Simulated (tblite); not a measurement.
Compound: C₃H₅FOS.
Bonds: C1–C2, C2–S3 (double), C2–O4, O4–C5, C5–F6. Hydrogens: H7, H8, H9 on C1; H10, H11 on C5.

Computed with GFN2-xTB (tblite), gas phase: nudged elastic band of 9 images (0 to 8), spring 0.2 eV/Å², climbing image at the end, force threshold 0.05 eV/Å. No saddle search or frequency run followed, so the top image need not be a first-order saddle, and its height can exceed the method's true barrier by a kcal/mol or more.

The band describes a rotation about C2–O4 (thiocarbonyl carbon, oxygen bonded to 2 C), followed by the dihedral C1–C2–O4–C5, from the optimised start (-176°) to a second optimised geometry at -2°.

**Question.** Give the energy profile along the converged band.

**Answer.** 
| image | dihedral (°) | E (eV) | C2–O4 (Å) | C1···C5 (Å) | largest true force (eV/Å) |
| --- | --- | --- | --- | --- | --- |
| 0 | -176 | 0.000 | 1.349 | 3.66 | 0.01 |
| 1 | -158 | 0.037 | 1.350 | 3.62 | 0.07 |
| 2 | -135 | 0.151 | 1.358 | 3.52 | 0.11 |
| 3 | -110 | 0.294 | 1.373 | 3.35 | 0.10 |
| 4 | -82 | 0.361 | 1.379 | 3.16 | 0.03 |
| 5 | -55 | 0.307 | 1.367 | 3.02 | 0.08 |
| 6 | -30 | 0.212 | 1.358 | 2.90 | 0.09 |
| 7 | -11 | 0.169 | 1.355 | 2.84 | 0.05 |
| 8 | -2 | 0.163 | 1.355 | 2.83 | 0.01 |

Barriers of this band. The top is image 4 at -82°: 0.361 eV forward and 0.198 eV back; the end lies 0.163 eV above the start. The central bond is 0.030 Å longer at the top than at the start.

Other torsions move too; by image: C2–O4–C5–F6 (85, 93, 91, 84, 76, 71, 68, 68, 69°).

**Question.** What rate follows at 298 K for crossing this barrier forward?

**Answer.** Taking the electronic barrier for the free energy of activation (no zero-point or entropy terms, transmission 1), rate = (kT/h)·exp(−ΔE/kT) ≈ 5 × 10^6 s⁻¹, whose inverse is 2 × 10^-7 s. An error of 1 kcal/mol in the barrier changes this by a factor of 5, and the method and the loose band can each miss by that much or more.

**Question.** How would the two end points share their population at 298 K, from these energies alone?

**Answer.** exp(−ΔE/kT) with ΔE = 0.163 eV gives 0.0018 for the higher one (end) against 1 for the lower, without vibrational, rotational or degeneracy terms.

The cost below is that of the whole band run. On one thread of an Intel Xeon Platinum 8488C, on a shared host, this took 1.9 s wall and 0.19 GiB of memory at its peak.
